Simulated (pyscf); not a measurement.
`[BH2][O][SnH3]` + `[OH2]` -> `[OH][SnH3]` + `[BH2][OH]`, a four-centre exchange (singlet surface; B–O, H–O broken, H–O, B–O formed). Single points on ωB97X-D3(BJ)/def2-SVP structures (PySCF, gas phase). Energies in eV from the separated reactants.

Small-basis levels: PySCF, no dispersion term, spherical d functions. AM1 to PM7: differences of heats of formation from MOPAC. GFN2-xTB: tblite. Cost: rough CPU time at the saddle relative to B3LYP/6-31G*+LANL2DZ, from one job on a shared machine.

| level | barrier | reaction energy | cost |
|---|---|---|---|
| HF/6-31G*+LANL2DZ | 1.00 | +0.04 | 0.1 |
| MP2/6-31G*+LANL2DZ | 0.29 | +0.10 | 0.2 |
| BP86/6-31G*+LANL2DZ | 0.05 | -0.04 | 1 |
| PBE/6-31G*+LANL2DZ | -0.05 | -0.04 | 1 |
| B3LYP/LANL2DZ | 0.23 | +0.01 | 0.8 |
| B3LYP/6-31G*+LANL2DZ | 0.28 | -0.02 | 1 |
| M06-2X/6-31G*+LANL2DZ | 0.09 | +0.03 | 2 |
| B3LYP/6-311+G**+LANL2DZ | 0.58 | +0.09 | 2 |
| PBE/def2-SVP | -0.14 | -0.06 | – |
| B3LYP/def2-SVP | 0.19 | -0.04 | 2 |
| GFN2-xTB | 0.35 | -0.10 | – |
| AM1 | 0.91 | +0.39 | – |
| ωB97M-D3(BJ)/def2-TZVP | 0.39 | +0.05 | – |

Against the last row the barrier runs from -0.53 (PBE/def2-SVP) to +0.61 eV (HF/6-31G*+LANL2DZ). At PBE/6-31G*+LANL2DZ, PBE/def2-SVP this geometry lies under the separated species of both sides. A saddle can do so where complexes lie lower still, but each entry is a single point on another level's saddle, not that level's own. ωB97M-D3(BJ)/def2-TZVP has limits of its own. On the reactant side the descent ends in a complex (not fully relaxed), 0.24 eV under the separated species and 0.63 eV under the saddle at ωB97X-D3(BJ)/def2-TZVP. On the product side the descent ends in an adduct with a B–O contact, 0.42 eV under the separated species and 0.72 eV under the saddle at ωB97X-D3(BJ)/def2-TZVP. What is counted as broken (B–O) persists as a longer contact in the product adduct; parting that adduct is a step of its own. This is the saddle that the search found; another between the same sides may lie lower. Sn carries the LANL2DZ core potential in the LANL2DZ rows and the def2 one in the def2 rows, without spin-orbit coupling.
